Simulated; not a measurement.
Results of PBE (PAW) for InS (Pnnm, No. 58).

Numerical settings: plane-wave cutoff 500 eV, scalar-relativistic PAW data made under PBE.

Computed at the level's own relaxed cell.

**Question.** Predict the volume per atom.

**Answer.** 
volume per atom: 26.03 Å³/atom

Note: the volume lies 12 % above that of the published cell.

Spin–orbit coupling is not included.

Computing time: about 11 core-minutes (a rough figure).
